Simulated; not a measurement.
# How the enthalpy of formation of GeS (Pnma, No. 62) moves with the method

No measured value is used here.

| level (code) | value (eV/atom) |
|---|---|
| LDA | -0.322 |
| PBE | -0.269 |
| PBEsol | -0.309 |
| PBE-D3(BJ) | -0.354 |
| PBE-D4 | -0.383 |

LDA: LDA has no dispersion term either, though it tends to give short spacings of layers, chains or molecules. PBE, PBEsol: the cell comes from a level without a dispersion term, which matters for the spacing of layers, chains or molecules. PBE-D3(BJ), PBE-D4: a distance lies near a switch of the dispersion term, which can move the cell. Each level is taken at its own relaxed cell. The program's density-functional and Hartree–Fock values are scalar-relativistic unless marked +SOC, with PAW data made under PBE.

The program is a code for electronic structure.
